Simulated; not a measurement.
The same path of C2H4OS (8 atoms, charge 0, multiplicity 1) was run twice with different band settings. Lost on the way: C2–O4, C2–H6. Made: O4–H6.

Computed with RKS PBE-D4/def2-SVP.

Relaxed end points:

```xyz
8
Properties=species:S:1:pos:R:3
S -1.589 0.643 -0.664
C 0.005 0.397 0.151
C 0.508 -0.981 0.291
O 1.117 -0.051 -0.609
H -1.325 1.909 -1.094
H 0.240 1.149 0.928
H 1.102 -1.260 1.182
H -0.057 -1.806 -0.185
```

```xyz
8
Properties=species:S:1:pos:R:3
S -1.828 0.407 -0.776
C -0.307 0.650 -0.116
C 0.440 -0.591 0.192
O 1.818 -0.380 0.376
H -2.263 1.713 -0.842
H 1.897 0.585 0.529
H -0.068 -0.930 1.147
H 0.311 -1.454 -0.510
```

Common settings: spring 5.0 eV/Å²; optimiser quadratic models (default); start path through a guess of the saddle point; force threshold 0.05 eV/Å; iteration limit 60; end points relaxed.

| run | movable images | climbing image |
| --- | --- | --- |
| 1 | 5 | yes |
| 2 | 1 | no |

(1) What does each run give, and how far can it be trusted?

## Answers

(1) Run 1: converged after 12 iterations, highest image 2.343 eV above the first end. A vibrational analysis at the climbing image gives one clearly imaginary mode, 1284i cm⁻¹: a first-order saddle point.
Run 2: converged after 12 iterations, highest image 2.040 eV above the first end. Neighbouring images differ by up to 2.0 eV, so the band resolves the path poorly. No image climbed, so the highest image needn't sit at the top of the path. So few images can step over the top or miss a turn of the path.
The orbitals stay closed-shell, which can raise the energy where a bond breaks towards radicals; this wasn't checked here.

Wall-clock times: PBE-D4/def2-SVP relaxation (2 runs, 8 atoms), 17 to 56 s each; PBE-D4/def2-SVP vibrational analysis, 72 s; PBE-D4/def2-SVP path search (2 runs, 8 atoms), 26 s to 2.4 min each. They ran on one thread of Intel Xeon Platinum 8488C (Sapphire Rapids). Launch command: `dft run input.yaml --threads 1 --pin off --max-ram 2048MiB --backend cpu --events-out ev --progress --plain --runs-dir out`. Each time covers all that its run computed. The hosts were shared with other jobs. The program was a development build.
